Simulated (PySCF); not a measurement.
These are PBE-D3(BJ)/def2-TZVP // CAM-B3LYP-D3(BJ)/def2-TZVP (PySCF 2.14.0) values and carry that method's errors. Gas-phase values, no solvent. Excitations are Tamm–Dancoff values on a coarser integration grid. The basis has no diffuse functions, so Rydberg states are missing or too high.

Reference species (SMILES): `C1CCC1` (neutral, multiplicity 1).

HOMO–LUMO gap: 7.79 eV
T1 excitation (TDA): 7.66 eV

Changed species: `C/C=C\C`.

Question: What does the change do to the HOMO–LUMO gap and T1 excitation (TDA)?

Answer: the HOMO–LUMO gap falls by 2.21 eV, to 5.58 eV; the T1 excitation (TDA) decreases by 3.10 eV, to 4.56 eV.
